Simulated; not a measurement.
**BSiH (singlet): from Hartree-Fock to the top rungs, cc-pVTZ**

The task here is to estimate one member of a computed series from the others.

Method: cc-pVTZ, core rule «outside noble gas», up to 6 orbitals frozen; program: unnamed code, Gaussian basis.

The runs, in order: UHF; CCSD(T) on RHF; CCSD(T) on UHF; BCCD(T) on RHF; CCSDT(Q) on RHF; CASSCF and NEVPT2, 8 electrons in 9 orbitals.

14 further runs of the same task are left out: 5 that didn't finish, 9 set aside as unsound or not needed.

## The geometry

The geometry is a PBE0/def2-TZVP stationary point (not a proven minimum).

3 atoms, charge 0, spin multiplicity 1.

Atoms are counted from 1 here; the program's logs count them from 0.

Bond lengths: Si1–B2 1.895 Å, B2–H3 1.186 Å. Angles: Si1–B2–H3 180.0°.

Set-up of the first run:

The input, in.yaml:

```yaml
crystal:
  periodic: [false, false, false]
  atoms:
    - {symbol: Si, position_ang: [0.000000, 0.000000, 1.658754]}
    - {symbol: B, position_ang: [0.000000, 0.000000, -0.236394]}
    - {symbol: H, position_ang: [0.000000, 0.000000, -1.422360]}
basis:
  gaussian: {orbitals: cc-pVTZ}
magnetization: {spin_polarized: true, initial_magnetization: 0}
hamiltonian: {xc: hf}
output: {orbitals: {seedname: orbitals}}
```

Started as:

```console
dft run in.yaml --threads 1 --pin off --events-out ev --progress --plain --max-ram 2393MiB
```

Steps of the session up to this table: UHF; CCSD(T) on RHF; CCSD(T) on UHF; BCCD(T) on RHF; CCSDT(Q) on RHF; CASSCF and NEVPT2, 8 electrons in 9 orbitals.

One table of the session follows, with a row left open; its other results are not shown here.

```
        method  from RCCSDT(Q) (meV)
           RHF                     ?
           UHF               +5177.0
          RMP2               +1408.2
          UMP2                +877.1
         RCCSD                +471.7
         UCCSD                  +9.5
      RCCSD(T)                +181.0
      UCCSD(T)                -265.0
       BCCD(T)                +181.1
        RCCSDT                 +80.3
     RCCSDT(Q)                     0
CASSCF valence               +3559.7
NEVPT2 valence               +1066.0
```

Estimate the missing values for RHF.

The run gave: from RCCSDT(Q) (meV): +6126.2. In the column «from RCCSDT(Q) (meV)» it is the highest.

Among the levels timed on like hardware and quicker than the yardstick, those that no quicker one beats, quickest first: RCCSD(T) (6 s, +181.0 meV).

The program flags UCCSD(T), RCCSDT(Q) as in doubt (see the logs), so the zero of the table is itself unsure.

Limits of these values: The determinant is far from a pure spin state, so its energy mixes those of several spin states (harmless only where they are near-degenerate, as at dissociation). The report flags that the cluster equations may have other roots. The program flags UCCSD(T), RCCSDT(Q) as in doubt, so the zero of the table is itself unsure. Warnings: restricted reference is unstable; spin contamination. Restricted and unrestricted rows rest on different reference determinants; where their highest levels disagree by more than a few hundredths of an eV, they describe different states and don't form one ladder. Warnings in the runs' records: other roots, large difference.

Timing: 6 timed runs behind this (inputs of 3 atoms) took 6 s to 1.7 min of wall time each (median 14 s), on one thread of Intel Xeon at 2.5 GHz. For example: BCCD(T)/cc-pVTZ, 7.5 s; CCSD(T)/cc-pVTZ (2 runs), 6 to 59 s each; CCSDT(Q)/cc-pVTZ, 1.7 min. This isn't a like-for-like benchmark. The hosts were shared with other jobs. The program was a development build.
